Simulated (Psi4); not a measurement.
# MP2/CBS (Cholesky decomposition, density fitting for correlation, extrapolation mp2/cc-pv[dt]z) run of AlH2Cl (SMILES [H][Al]([H])[Cl])

What is the energy difference between two shapes of AlH2Cl at MP2/CBS (Cholesky decomposition, density fitting for correlation, extrapolation mp2/cc-pv[dt]z)? Input form: a Python script.

The calculation is run with Psi4 1.11.

## 1. The system as given

The species is AlH2Cl (4 atoms), meant as a singlet with charge 0. As SMILES, `[H][Al]([H])[Cl]`. Geometry: a GFN2-xTB relaxation, a rough one for these elements and not checked as a minimum.

Bond lengths: Al1–Cl4 2.014 Å, Al1–H2 1.538 Å, Al1–H3 1.538 Å. Angles: H2–Al1–Cl4 121.9°, H3–Al1–Cl4 121.9°, H2–Al1–H3 116.1°.

## 2. The energy at MP2/CBS (Cholesky decomposition, density fitting for correlation, extrapolation mp2/cc-pv[dt]z)

alclh2.xyz

```xyz
4
AlClH2
Al     0.049780     0.082930    -0.002200
H      1.587020     0.109500     0.013310
H     -0.651090     1.451440    -0.019500
Cl    -0.985710    -1.643880     0.008400
```

run.py

```python
import psi4

psi4.set_memory('1600 MB')
psi4.set_num_threads(1)
psi4.core.set_output_file('run.log', False)

with open('alclh2.xyz') as f:
    atoms = ''.join(f.readlines()[2:])
m = psi4.geometry('0 1\n' + atoms + 'no_reorient\nno_com')

psi4.set_options({
    'scf_type': 'cd',
})

e_tot, wfn = psi4.energy("mp2/cc-pv[dt]z", return_wfn=True)
print(f'total energy {e_tot:.8f} hartree = {e_tot * 27.211386:.5f} eV')
for k, v in sorted(psi4.core.scalar_variables().items()):
    print(f'{k:45s} {v:18.10f}')
```

The run is started by

```bash
$ python run.py
```

run.log:

```text
[...]
  Running in c1 symmetry.
[...]
  Nuclear repulsion =   73.011449274731433
[...]
  Multiplicity = 1
[...]
  Nalpha       = 16
  Nbeta        = 16
[...]
    Number of basis functions: 96
[...]
   @RHF iter   1:  -702.65388302358258   -5.01800e-01   1.78183e-03 DIIS/ADIIS
[...]
   @RHF iter   9:  -702.63576187037552   -1.15961e-11   8.02909e-09 DIIS
[...]
    Orbital Energies [Eh]
    ---------------------
    Doubly Occupied:
       1A   -104.820444     2A    -58.506042     3A    -10.551611
       4A     -8.018520     5A     -8.016297     6A     -8.015994
       7A     -4.924286     8A     -3.238451     9A     -3.238200
      10A     -3.235567    11A     -1.094860    12A     -0.598230
      13A     -0.498478    14A     -0.493681    15A     -0.481256
      16A     -0.426370
[...]
  @RHF Final Energy:  -702.63576187037552
   => Energetics <=
    Nuclear Repulsion Energy =             73.0114492747314330
    One-Electron Energy =               -1118.9778519440656055
    Two-Electron Energy =                 343.3306407989587115
    Total Energy =                       -702.6357618703755179
[...]
 Multipole Moments:
 ------------------------------------------------------------------------------------
     Multipole            Electronic (a.u.)      Nuclear  (a.u.)        Total (a.u.)
 ------------------------------------------------------------------------------------
 L = 1.  Multiply by 2.5417464519 to convert [e a0] to [Debye]
 Dipole X            :         28.8334954          -28.6747042            0.1587912
 Dipole Y            :         48.0877648          -47.8231668            0.2645980
 Dipole Z            :         -0.2104349            0.2041093           -0.0063256
 Magnitude           :                                                    0.3086531
[...]
```

Standard output:

```text
total energy -703.10353156 hartree = -19132.42160 eV
CBS CORRELATION ENERGY                             -0.4355042084
CBS NUMBER                                          2.0000000000
CBS REFERENCE ENERGY                             -702.6680273498
CBS TOTAL ENERGY                                 -703.1035315582
CURRENT CORRELATION ENERGY                         -0.4355042084
CURRENT ENERGY                                   -703.1035315582
CURRENT REFERENCE ENERGY                         -702.6680273498
NUCLEAR REPULSION ENERGY                           73.0114492747
```

Wall time 22 s (1 thread of Intel Xeon Platinum 8375C at 2.90GHz (Ice Lake), shared host); peak memory 0.48 GiB.

## 3. The distorted shape at the same level

alclh2.py

```python
import psi4

psi4.set_memory('1600 MB')
psi4.set_num_threads(1)
psi4.core.set_output_file('alclh2.out', False)

m = psi4.geometry("""
0 1
Al     0.091101     0.007834    -0.033213
H      1.520196     0.031757    -0.007323
H     -0.593444     1.372868    -0.085626
Cl    -0.947661    -1.683787    -0.051990
no_reorient
no_com
""")

psi4.set_options({
    'scf_type': 'cd',
})

energy_value, wavefunction = psi4.energy("mp2/cc-pv[dt]z", return_wfn=True)
print(f'mp2/cc-pv[dt]z energy: {energy_value:.10f} Eh')
for k, v in sorted(psi4.core.scalar_variables().items()):
    print(f'{k:45s} {v:18.10f}')
```

The run is started by

```bash
$ python alclh2.py
```

alclh2.out:

```text
[...]
  Running in c1 symmetry.
[...]
  Nuclear repulsion =   74.352449462342491
[...]
  Multiplicity = 1
[...]
  Nalpha       = 16
  Nbeta        = 16
[...]
    Number of basis functions: 96
[...]
   @RHF iter   1:  -702.64490997911992   -4.42758e-01   1.78602e-03 ADIIS/DIIS
[...]
   @RHF iter   9:  -702.62574161739167   -8.64020e-12   7.24747e-09 DIIS
[...]
    Orbital Energies [Eh]
    ---------------------
    Doubly Occupied:
       1A   -104.818979     2A    -58.492334     3A    -10.551134
       4A     -8.018082     5A     -8.015752     6A     -8.015435
       7A     -4.915274     8A     -3.229239     9A     -3.228689
      10A     -3.226516    11A     -1.097974    12A     -0.604497
      13A     -0.504853    14A     -0.495828    15A     -0.483150
      16A     -0.428565
[...]
  @RHF Final Energy:  -702.62574161739167
   => Energetics <=
    Nuclear Repulsion Energy =             74.3524494623424914
    One-Electron Energy =               -1121.7037831497227671
    Two-Electron Energy =                 344.7255920699885792
    Total Energy =                       -702.6257416173916681
[...]
 Multipole Moments:
 ------------------------------------------------------------------------------------
     Multipole            Electronic (a.u.)      Nuclear  (a.u.)        Total (a.u.)
 ------------------------------------------------------------------------------------
 L = 1.  Multiply by 2.5417464519 to convert [e a0] to [Debye]
 Dipole X            :         26.6628814          -26.4546011            0.2082804
 Dipole Y            :         51.4565681          -51.2454268            0.2111413
 Dipole Z            :          2.6941181           -2.6617700            0.0323482
 Magnitude           :                                                    0.2983417
[...]
```

Standard output:

```text
mp2/cc-pv[dt]z energy: -703.0951903313 Eh
CBS CORRELATION ENERGY                             -0.4364464285
CBS NUMBER                                          2.0000000000
CBS REFERENCE ENERGY                             -702.6587439029
CBS TOTAL ENERGY                                 -703.0951903313
CURRENT CORRELATION ENERGY                         -0.4364464285
CURRENT ENERGY                                   -703.0951903313
CURRENT REFERENCE ENERGY                         -702.6587439029
NUCLEAR REPULSION ENERGY                           74.3524494623
```

Wall time 20 s (1 thread of Intel Xeon Platinum 8375C at 2.90GHz (Ice Lake), shared host); peak memory 0.48 GiB.

## 4. What came out

Level: MP2/CBS (Cholesky decomposition, density fitting for correlation, extrapolation mp2/cc-pv[dt]z).

| quantity | value |
| --- | --- |
| first shape: total energy | -703.10353 Eh |
| first shape: correlation energy | -435.5 mEh |
| distorted shape: total energy | -703.09519 Eh |
| distorted shape: correlation energy | -436.4 mEh |
| energy change with the atoms displaced | 0.227 eV |

With the atoms displaced the energy rises by 0.23 eV (21.9 kJ/mol). The first shape isn't relaxed at this level, so the change isn't measured from a minimum.
